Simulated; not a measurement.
Stretching the P1–P2 bond in P2 (multiplicity 1 held). Energies count from the point at 1.889 Å.


R- and RO- levels are restricted; in cc, def2 and unpolarised 6-31G sets they are followed outwards from rest. U- levels take the lowest unrestricted solution at each point, which mixes spins at long bonds. Curves can end on different states.

Correlated levels freeze the cores.

Codes used: unnamed code (Gaussian orbitals). Values without a source in brackets are computed.

**Question.** One of these levels gives 1.672 eV for the energy at R = 7.558 Å. Which?
A. U-CCSD/cc-pV(D+d)Z
B. R-HF/cc-pV(D+d)Z
C. U-HF/cc-pV(D+d)Z
D. R-CCSDT/cc-pV(D+d)Z

**Answer.** C, U-HF/cc-pV(D+d)Z. The others give 17.354 (R-HF/cc-pV(D+d)Z), 3.614 (U-CCSD/cc-pV(D+d)Z), 0.996 (R-CCSDT/cc-pV(D+d)Z). On the last points of a bond-breaking curve restricted coupled cluster ends too high or turns over, so the far too low R-CCSDT value is a failure of the method and not the bond's true energy.

Doubts at one or more of the structures used: a restricted determinant that unrestricted orbitals would lower (R-HF/cc-pV(D+d)Z, R-CCSDT/cc-pV(D+d)Z); a spin-contaminated determinant (U-HF/cc-pV(D+d)Z, U-CCSD/cc-pV(D+d)Z); T1 above 0.05 (U-CCSD/cc-pV(D+d)Z); other coupled-cluster roots lie near (R-CCSDT/cc-pV(D+d)Z).

The program is a quantum-chemistry and plane-wave code.
